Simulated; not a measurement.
Input file:

```yaml
crystal:
  periodic: [false, false, false]
  atoms:
    - { symbol: B, position_ang: [0.0, 0.0, 0.0] }
    - { symbol: H, position_ang: [0.0, 0.0, 1.44] }
    - { symbol: H, position_ang: [1.0305, 0.0, -0.595] }
    - { symbol: O, position_ang: [-1.2211, 0.0, -0.705] }
    - { symbol: H, position_ang: [-1.7308, -0.8467, -0.4965] }
    - { symbol: O, position_ang: [0.0, 0.0, 2.75] }
    - { symbol: H, position_ang: [-0.5144, -0.8011, 3.0871] }
magnetization:
  spin_polarized: true
  initial_magnetization: 1
basis:
  gaussian: { orbitals: def2-SVPD }
hamiltonian:
  xc: hf
relax:
  f_tol: 0.15
  max_steps: 25
  restrain:
    - { distance: [1, 5], at: 2.21, k: 30.0 }
    - { distance: [0, 1], at: 1.19, k: 30.0 }
```

Run as:

```bash
$ dft run input.yaml --threads 2 --pin off --max-ram 3072MiB --backend cpu --events-out ev --progress --plain --runs-dir out
```

Hardware: 2 threads of Arm Neoverse V2, with other jobs on the host.

Question: Roughly how long does this run take, and how much memory?

Answer: 16 s, with a peak of 0.2 GiB, for 13 ionic steps.
